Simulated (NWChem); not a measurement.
**One shape, several levels: C3H4O2 (glycidaldehyde)**

We compute a comparison of 5 runs (HF/STO-3G, HF/3-21G, B3LYP/6-31G*, SVWN5/6-31G) of C3H4O2 (glycidaldehyde). 

The results are computed with NWChem 7.3.0.

**1. The system as given**

The species is C3H4O2 (9 atoms), meant as a singlet with charge 0. As SMILES, `O=CC1CO1`. The coordinates come from a PBE0-D4/def2-TZVP relaxation. This is one conformer, not always the lowest.

Bond lengths: O1–C2 1.199 Å, C2–C3 1.484 Å, C3–C4 1.469 Å, C3–O5 1.420 Å, C4–O5 1.405 Å, C2–H6 1.112 Å, C3–H7 1.087 Å, C4–H8 1.087 Å, C4–H9 1.088 Å. Some angles: O1–C2–C3 123.9°, C2–C3–C4 117.9°, C2–C3–O5 114.9°, C4–C3–O5 58.2°, C3–C4–O5 59.2°, C3–O5–C4 62.7°, O1–C2–H6 122.4°, C3–C2–H6 113.8°, C2–C3–H7 116.5°, C4–C3–H7 119.7°.

**2. Energy and gradient at HF/STO-3G (run 1)**

The input, c3h4o2.xyz:

```xyz
9

O     -0.275200     2.194600     0.915000
C     -0.221900     1.329300     0.086900
C      0.483200     0.038200     0.283900
C     -0.166100    -1.182400    -0.212400
O      0.904900    -0.601000    -0.911800
H     -0.710500     1.425900    -0.907200
H      1.162500    -0.019400     1.130100
H      0.048100    -2.117900     0.297100
H     -1.136600    -1.113700    -0.698900
```

The input, c3h4o2.nw:

```
start c3h4o2
memory total 2200 mb
geometry units angstroms noautosym nocenter noautoz
   load format xyz c3h4o2.xyz
end
basis "ao basis" spherical bse
   * library STO-3G
end
scf
   thresh 1e-08
   maxiter 80
end
task scf gradient
```

Launch:

```
$ nwchem c3h4o2.nw > c3h4o2.out
```

What it wrote:

```text
[...]
  functions       =    29
[...]
  wavefunction    = RHF
[...]
         Total SCF energy =   -262.149338790984
      One-electron energy =   -686.543705796471
      Two-electron energy =    259.501000611900
 Nuclear repulsion energy =    164.893366393587
        Time for solution =      3.2s
[...]
                         RHF ENERGY GRADIENTS
    atom               coordinates                        gradient
                 x          y          z           x          y          z
   1 O      -0.520053   4.147193   1.729099    0.002871  -0.034057  -0.029769
   2 C      -0.419330   2.512013   0.164217    0.015818  -0.004122   0.032680
   3 C       0.913116   0.072188   0.536493   -0.015615   0.006811  -0.011852
   4 C      -0.313883  -2.234412  -0.401378    0.017472   0.024647  -0.003558
   5 O       1.710013  -1.135725  -1.723052   -0.024564  -0.000156   0.023207
   6 H      -1.342650   2.694560  -1.714359   -0.002918   0.001612  -0.005204
   7 H       2.196806  -0.036661   2.135579    0.000828   0.000170  -0.002574
   8 H       0.090896  -4.002251   0.561438    0.003828   0.002875   0.000456
   9 H      -2.147863  -2.104588  -1.320729    0.002281   0.002219  -0.003387
[...]
```

Wall time 4.5 s (1 thread of Intel Xeon Platinum 8259CL at 2.50GHz (Skylake/Cascade Lake), shared host); peak memory 0.1 GiB.

**3. Energy and forces at HF/3-21G (run 2)**

The input, test.nw:

```
start test
memory stack 880 mb heap 220 mb global 1100 mb
charge 0
geometry units angstroms noautosym nocenter noautoz
 O       -0.275200       2.194600       0.915000
 C       -0.221900       1.329300       0.086900
 C        0.483200       0.038200       0.283900
 C       -0.166100      -1.182400      -0.212400
 O        0.904900      -0.601000      -0.911800
 H       -0.710500       1.425900      -0.907200
 H        1.162500      -0.019400       1.130100
 H        0.048100      -2.117900       0.297100
 H       -1.136600      -1.113700      -0.698900
end
basis spherical bse
 * library 3-21G
end
scf
 thresh 1e-08
 maxiter 80
end
task scf gradient
```

Launch:

```
$ nwchem test.nw > test.out
```

What it wrote:

```text
[...]
  functions       =    53
[...]
  wavefunction    = RHF
[...]
         Total SCF energy =   -264.082736818510
      One-electron energy =   -686.709323182155
      Two-electron energy =    257.733219970058
 Nuclear repulsion energy =    164.893366393587
        Time for solution =      3.8s
[...]
                         RHF ENERGY GRADIENTS
    atom               coordinates                        gradient
                 x          y          z           x          y          z
   1 O      -0.520053   4.147193   1.729099    0.001144  -0.008759  -0.009733
   2 C      -0.419330   2.512013   0.164217    0.004353   0.007010   0.024349
   3 C       0.913116   0.072188   0.536493   -0.002164  -0.017323  -0.036327
   4 C      -0.313883  -2.234412  -0.401378    0.035692   0.028883  -0.015829
   5 O       1.710013  -1.135725  -1.723052   -0.032585  -0.004205   0.041340
   6 H      -1.342650   2.694560  -1.714359   -0.007852   0.003387  -0.013394
   7 H       2.196806  -0.036661   2.135579    0.007892  -0.001256   0.009110
   8 H       0.090896  -4.002251   0.561438    0.003191  -0.008904   0.006226
   9 H      -2.147863  -2.104588  -1.320729   -0.009671   0.001167  -0.005741
[...]
```

Wall time 5.1 s (1 thread of Intel Xeon Platinum 8259CL at 2.50GHz (Skylake/Cascade Lake), shared host); peak memory 0.099 GiB.

Runs 3 to 4 aren't shown in full; the table further down has their settings and results.

**4. Energy and gradient at B3LYP/6-31G(d) (spherical functions) (run 5)**

The input, job.nw:

```
start job
memory stack 880 mb heap 220 mb global 1100 mb

geometry units angstroms noautosym nocenter noautoz
  O    -0.275200    2.194600    0.915000
  C    -0.221900    1.329300    0.086900
  C     0.483200    0.038200    0.283900
  C    -0.166100   -1.182400   -0.212400
  O     0.904900   -0.601000   -0.911800
  H    -0.710500    1.425900   -0.907200
  H     1.162500   -0.019400    1.130100
  H     0.048100   -2.117900    0.297100
  H    -1.136600   -1.113700   -0.698900
end

basis spherical bse
  * library 6-31G*
end

dft
  xc b3lyp
  grid xfine
  convergence energy 1e-08
  iterations 100
  mulliken
end

task dft gradient
```

Launch:

```
$ nwchem job.nw > job.out
```

What it wrote:

```text
[...]
          Wavefunction type:  closed shell.
          No. of atoms     :     9
          No. of electrons :    38
[...]
          Charge           :     0
          Spin multiplicity:     1
[...]
          AO basis - number of functions:    78
[...]
              XC Information
              --------------
                         B3LYP Method XC Potential
                     Hartree-Fock (Exact) Exchange  0.200
                        Slater Exchange Functional  0.800 local
                    Becke 1988 Exchange Functional  0.720 non-local
              Lee-Yang-Parr Correlation Functional  0.810
                  VWN I RPA Correlation Functional  0.190 local
[...]
 d= 0,ls=0.0,diis     1   -266.9467476257 -4.32D+02  2.74D-02  1.26D+00     6.2
[...]
 d= 0,ls=0.0,diis    11   -267.1001841019 -4.89D-10  4.49D-07  2.28D-09    49.4
         Total DFT energy =     -267.100184101857
      One electron energy =     -689.748033979144
           Coulomb energy =      292.719274349181
    Exchange-Corr. energy =      -34.964790865481
 Nuclear repulsion energy =      164.893366393587
[...]
      Total Density - Mulliken Population Analysis
     ---------------------------------------------
    Atom       Charge   Shell Charges
 -----------   ------   -------------------------------------------------------
    1 O    8     8.35   2.00  0.93  2.87  0.93  1.60  0.03
    2 C    6     5.78   2.00  0.71  1.97  0.44  0.57  0.09
    3 C    6     5.96   2.00  0.69  2.08  0.50  0.62  0.07
    4 C    6     6.10   2.00  0.69  2.07  0.54  0.74  0.07
    5 O    8     8.42   2.00  0.93  2.85  0.99  1.61  0.04
    6 H    1     0.89   0.53  0.35
    7 H    1     0.83   0.53  0.30
    8 H    1     0.83   0.53  0.30
    9 H    1     0.84   0.53  0.30
[...]
  wavefunction    = closed shell
                         DFT ENERGY GRADIENTS
    atom               coordinates                        gradient
                 x          y          z           x          y          z
   1 O      -0.520053   4.147193   1.729099    0.001086  -0.015283  -0.014510
   2 C      -0.419330   2.512013   0.164217    0.000891   0.007545   0.012586
   3 C       0.913116   0.072188   0.536493   -0.002034  -0.004587  -0.007872
   4 C      -0.313883  -2.234412  -0.401378    0.006708   0.007954  -0.001179
   5 O       1.710013  -1.135725  -1.723052   -0.008904   0.000770   0.011387
   6 H      -1.342650   2.694560  -1.714359    0.000653   0.000375   0.001613
   7 H       2.196806  -0.036661   2.135579   -0.001159  -0.000182  -0.001829
   8 H       0.090896  -4.002251   0.561438    0.000497   0.002492  -0.000838
   9 H      -2.147863  -2.104588  -1.320729    0.002261   0.000915   0.000642
[...]
```

It took 59 s on 1 thread of Intel Xeon Platinum 8259CL at 2.50GHz (Skylake/Cascade Lake), shared host; peak memory 0.14 GiB.

**5. Overview of the runs**

```tsv
run	level	Cartesian functions	iteration cap	energy (Eh)	dipole moment (D)	HOMO energy (eV)	LUMO energy (eV)	wall time
1	HF/STO-3G	no	80	-262.149339	1.58	-9.28	7.28	4.5 s
2	HF/3-21G	no	80	-264.082737	2.79	-11.62	3.58	5.1 s
3	B3LYP/6-31G* (Cartesian functions)	yes	100	-267.105208	–	–	–	63 s
4	SVWN5/6-31G	no	100	-264.859842	–	–	–	17 s
5	B3LYP/6-31G* (spherical functions)	no	100	-267.100184	2.42	-7.18	-1.09	59 s
```

**6. Outcome**

```
                       quantity          value
            run 5: total energy  -267.10018 Eh
           run 5: dipole moment         2.42 D
             run 5: HOMO energy       -7.18 eV
             run 5: LUMO energy       -1.09 eV
           run 5: HOMO–LUMO gap        6.09 eV
run 5: largest force on an atom     1.085 eV/Å
```

Over runs 1, 2, 5 the dipole moment (its size) runs from 1.58 D (HF/STO-3G) to 2.79 D (HF/3-21G). Over runs 1, 2, 5 the HOMO–LUMO gap runs from 6.09 eV (B3LYP/6-31G*) to 16.56 eV (HF/STO-3G). The two ends differ in method and basis. Totals of different functionals can't be ranked against each other. In run 1 the basis is minimal, so the values are rough. All runs together took 2.5 min, the longest 63 s.
